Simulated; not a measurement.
Spin states of hydrogen sulfide, started from a rough parent molecule geometry. Each multiplicity (1, 3) was relaxed separately, from its own r2SCANh/def2-TZVP geometry; that of the singlet:

```xyz
3

S     -0.0204     0.6186    -0.0062
H     -0.9545    -0.3409     0.0129
H      0.9749    -0.2777    -0.0067
```

Charge 0. Energies are electronic, without zero-point terms. Runs at multiplicity 5 are not shown (unconverged, doubtful or too high), so this orders the listed states alone. The multiplicity alone is fixed; the spatial state is the one that the search reached.

Results with frozen-core MP2/def2-TZVP (restricted for the singlet, unrestricted otherwise):

```csv
state,ΔE (kcal/mol),<S²> of the reference,point group,bonding,Hessian
singlet,0.0,0.00,C2v,same bonds,minimum
triplet,90.6,2.01,Cs,"separated HS + H (closest contact H···H 3.6 Å), [H].[SH]",very flat minimum (lowest mode 10 cm⁻¹; its symmetry is not resolved)
```

- singlet: Distances (Å): S1–H2 1.336, S1–H3 1.336; angles (°): H2–S1–H3 92.6.
- triplet: Bonds (Å): S1–H2 1.339; closest contact between the pieces: H2···H3 3.58.

triplet: Which piece holds the spin is not read from the run.
triplet: Distances between the pieces and their soft modes are only loosely converged.
